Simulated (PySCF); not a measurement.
The scaffold allenyl-X carries different groups X. All species are isolated molecules in the gas phase. One relaxed conformer stands for each flexible species; it need not be the lowest. Strings in code marks are SMILES.

Computed with PBE-D3(BJ)/def2-TZVP // PBE0-D3(BJ)/def2-TZVP in PySCF. Excitations are Tamm–Dancoff values on a coarser integration grid. The basis has no diffuse functions, so Rydberg states are missing or too high.

```json
[
 {"species": "X = H (`C=C=C`)", "S1 excitation (TDA) (eV)": "5.86", "S1 oscillator strength": "0.000", "HOMO–LUMO gap (eV)": "5.85"},
 {"species": "X = methyl", "S1 excitation (TDA) (eV)": "5.52", "S1 oscillator strength": "?", "HOMO–LUMO gap (eV)": "5.43"},
 {"species": "X = ethyl", "S1 excitation (TDA) (eV)": "5.54", "S1 oscillator strength": "?", "HOMO–LUMO gap (eV)": "5.44"},
 {"species": "X = fluoro (`C=C=CF`)", "S1 excitation (TDA) (eV)": "4.68", "S1 oscillator strength": "0.001", "HOMO–LUMO gap (eV)": "4.53"},
 {"species": "X = bromo (`C=C=CBr`)", "S1 excitation (TDA) (eV)": "?", "S1 oscillator strength": "0.000", "HOMO–LUMO gap (eV)": "4.09"},
 {"species": "X = amino (`C=C=CN`)", "S1 excitation (TDA) (eV)": "4.10", "S1 oscillator strength": "0.000", "HOMO–LUMO gap (eV)": "?"},
 {"species": "X = silyl", "S1 excitation (TDA) (eV)": "?", "S1 oscillator strength": "?", "HOMO–LUMO gap (eV)": "5.22"},
 {"species": "X = mercapto (`C=C=CS`)", "S1 excitation (TDA) (eV)": "4.16", "S1 oscillator strength": "0.000", "HOMO–LUMO gap (eV)": "4.02"},
 {"species": "X = germyl (`C=C=[CH][GeH3]`)", "S1 excitation (TDA) (eV)": "5.44", "S1 oscillator strength": "0.002", "HOMO–LUMO gap (eV)": "5.32"},
 {"species": "X = selanyl", "S1 excitation (TDA) (eV)": "3.88", "S1 oscillator strength": "0.001", "HOMO–LUMO gap (eV)": "?"},
 {"species": "X = isocyano (`C(=C=C)[N+]#[C-]`)", "S1 excitation (TDA) (eV)": "5.18", "S1 oscillator strength": "0.001", "HOMO–LUMO gap (eV)": "4.77"},
 {"species": "X = thioformyl", "S1 excitation (TDA) (eV)": "?", "S1 oscillator strength": "0.000", "HOMO–LUMO gap (eV)": "?"}
]
```

**Question.** Some entries are withheld; supply them.

**Answer.** 
- X = methyl, S1 oscillator strength: 0.000
- X = ethyl, S1 oscillator strength: 0.001
- X = bromo (`C=C=CBr`), S1 excitation (TDA) (eV): 4.28
- X = amino (`C=C=CN`), HOMO–LUMO gap (eV): 3.98
- X = silyl, S1 excitation (TDA) (eV): 5.35
- X = silyl, S1 oscillator strength: 0.001
- X = selanyl, HOMO–LUMO gap (eV): 3.72
- X = thioformyl, S1 excitation (TDA) (eV): 2.05
- X = thioformyl, HOMO–LUMO gap (eV): 1.84
